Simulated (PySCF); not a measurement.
CF4, charge -1, doublet, at the geometry of the source list (a state made from the parent by changing its charge; the spin is typed, not shown lowest) (in this run its highest filled SCF level lies above zero, so its values depend strongly on the basis, on diffuse functions most of all); PySCF with CCSD/STO-3G.

PySCF was given this input:
```python
from pyscf import gto, scf, cc

mol = gto.Mole()
mol.atom = '''
    F    -0.03650000   -1.03070000   -0.81450000
    C     0.00000000    0.00000000   -0.00000000
    F    -0.13860000    1.10930000   -0.69080000
    F    -0.97710000   -0.09710000    0.87340000
    F     1.15220000    0.01840000    0.63180000
'''
mol.basis = 'sto-3g'
mol.charge = -1
mol.spin = 1
mol.verbose = 4
mol.build()

mf = scf.UHF(mol)
mf.kernel()

mycc = cc.CCSD(mf)
mycc.kernel()
print('E(CCSD) = %.10f' % mycc.e_tot)
mf.analyze()
```

The log (banner, timings and long lists left out):

```
PySCF version 2.14.0

[INPUT] verbose = 4
[INPUT] num. atoms = 5
[INPUT] num. electrons = 43
[INPUT] charge = -1
[INPUT] spin (= nelec alpha-beta = 2S) = 1
[INPUT] symmetry False subgroup None
[INPUT] Mole.unit = angstrom
[INPUT] Symbol           X                Y                Z      unit          X                Y                Z       unit  Magmom
[...]
nuclear repulsion = 206.817744353436
number of shells = 15
number of NR pGTOs = 75
number of NR cGTOs = 25
basis = sto-3g
ecp = {}

******** <class 'pyscf.scf.uhf.UHF'> ********
method = UHF
initial guess = minao
damping factor = 0
level_shift factor = 0
DIIS = <class 'pyscf.scf.diis.CDIIS'>
diis_start_cycle = 1
diis_space = 8
diis_damp = 0
SCF conv_tol = 1e-09
SCF conv_tol_grad = None
SCF max_cycles = 50
direct_scf = True
direct_scf_tol = 1e-13
number electrons alpha = 22  beta = 21
Set gradient conv threshold to 3.16228e-05
init E= -430.44421809133

cycle= 1 E= -428.818410881591  delta_E= 1.63  |g|= 0.41  |ddm|= 3.06
cycle= 2 E= -428.929520401454  delta_E= -0.111  |g|= 0.0762  |ddm|= 0.583
cycle= 3 E= -428.933850442977  delta_E= -0.00433  |g|= 0.0235  |ddm|= 0.0991
cycle= 4 E= -428.934672142873  delta_E= -0.000822  |g|= 0.00628  |ddm|= 0.064
cycle= 5 E= -428.934735348654  delta_E= -6.32e-05  |g|= 0.00134  |ddm|= 0.0183
cycle= 6 E= -428.934738134381  delta_E= -2.79e-06  |g|= 0.000259  |ddm|= 0.00412
cycle= 7 E= -428.934738346974  delta_E= -2.13e-07  |g|= 0.000202  |ddm|= 0.00184
cycle= 8 E= -428.93473827825  delta_E= 6.87e-08  |g|= 0.000187  |ddm|= 0.000707
cycle= 9 E= -428.934737887029  delta_E= 3.91e-07  |g|= 2.08e-05  |ddm|= 0.00781
cycle= 10 E= -428.934737884783  delta_E= 2.25e-09  |g|= 1.36e-06  |ddm|= 0.000678
cycle= 11 E= -428.934737884785  delta_E= -2.27e-12  |g|= 2.85e-07  |ddm|= 4.02e-06
Extra cycle  E= -428.934737884786  delta_E= -4.55e-13  |g|= 2.4e-07  |ddm|= 1.64e-06
converged SCF energy = -428.934737884786  <S^2> = 0.76512008  2S+1 = 2.0150634

******** <class 'pyscf.cc.uccsd.UCCSD'> ********
CC2 = 0
CCSD nocc = (np.int64(22), np.int64(21)), nmo = (25, 25)
max_cycle = 50
direct = 0
conv_tol = 1e-07
conv_tol_normt = 1e-06
diis_space = 6
diis_start_cycle = 0
diis_start_energy_diff = 1e+09
Init t2, MP2 energy = -0.0947531465149847
Init E_corr(UCCSD) = -0.0947531465151019
cycle = 1  E_corr(UCCSD) = -0.105558815732521  dE = -0.0108056692  norm(t1,t2) = 0.0687089
cycle = 2  E_corr(UCCSD) = -0.112552115256774  dE = -0.00699329952  norm(t1,t2) = 0.0221352
[...]
E(UCCSD) = -429.0499666987337  E_corr = -0.1152288139481111
[...]
E(CCSD) = -429.0499666987
**** SCF Summaries ****
Total Energy =                        -428.934737884785591
Nuclear Repulsion Energy =             206.817744353436439
One-electron Energy =                -1032.701625715812042
Two-electron Energy =                  396.949143477590042
Two-electron Coulomb Energy =          444.058974746204115
DFT Exchange-Correlation Energy =      -47.109831268614073
**** MO energy ****
                             alpha | beta                alpha | beta
[...]
To work with the spin densities directly, `use mulliken_meta_spin()` only printing them here.

 ** Mulliken spin pop alpha/beta on meta-lowdin orthogonal AOs **
 ** Mulliken Spin Density (per AO)  **
spin_pop of  0 F 1s        0.00001
spin_pop of  0 F 2s        0.02735
spin_pop of  0 F 2px      -0.00674
spin_pop of  0 F 2py       0.08623
spin_pop of  0 F 2pz       0.05125
spin_pop of  1 C 1s        0.00005
spin_pop of  1 C 2s        0.49468
spin_pop of  1 C 2px      -0.04229
spin_pop of  1 C 2py      -0.04234
spin_pop of  1 C 2pz      -0.04232
spin_pop of  2 F 1s        0.00001
spin_pop of  2 F 2s        0.02736
spin_pop of  2 F 2px      -0.00518
spin_pop of  2 F 2py       0.10101
spin_pop of  2 F 2pz       0.03496
spin_pop of  3 F 1s        0.00001
spin_pop of  3 F 2s        0.02735
spin_pop of  3 F 2px       0.07677
spin_pop of  3 F 2py      -0.00604
spin_pop of  3 F 2pz       0.05999
spin_pop of  4 F 1s        0.00001
spin_pop of  4 F 2s        0.02731
spin_pop of  4 F 2px       0.10933
spin_pop of  4 F 2py      -0.00683
spin_pop of  4 F 2pz       0.02808
 ** Mulliken Spin Density (per atom)  **
spin density of  0 F =      0.15809
spin density of  1 C =      0.36777
spin density of  2 F =      0.15816
spin density of  3 F =      0.15809
spin density of  4 F =      0.15789
 ** Mulliken pop alpha/beta on meta-lowdin orthogonal AOs **
 ** Mulliken pop       alpha | beta **
[...]
In total            22.00000 | 21.00000
 ** Mulliken atomic charges   ( Nelec_alpha | Nelec_beta ) **
charge of  0F =     -0.29373  (     4.72591      4.56782 )
charge of  1C =      0.17482  (     3.09648      2.72871 )
charge of  2F =     -0.29373  (     4.72594      4.56778 )
charge of  3F =     -0.29370  (     4.72589      4.56781 )
charge of  4F =     -0.29366  (     4.72578      4.56788 )

WARN: System has nonzero charge -1; the dipole moment is origin-dependent.
Location of origin: [0. 0. 0.]

Dipole moment(X, Y, Z, Debye):  0.00090, -0.00000,  0.00096
```
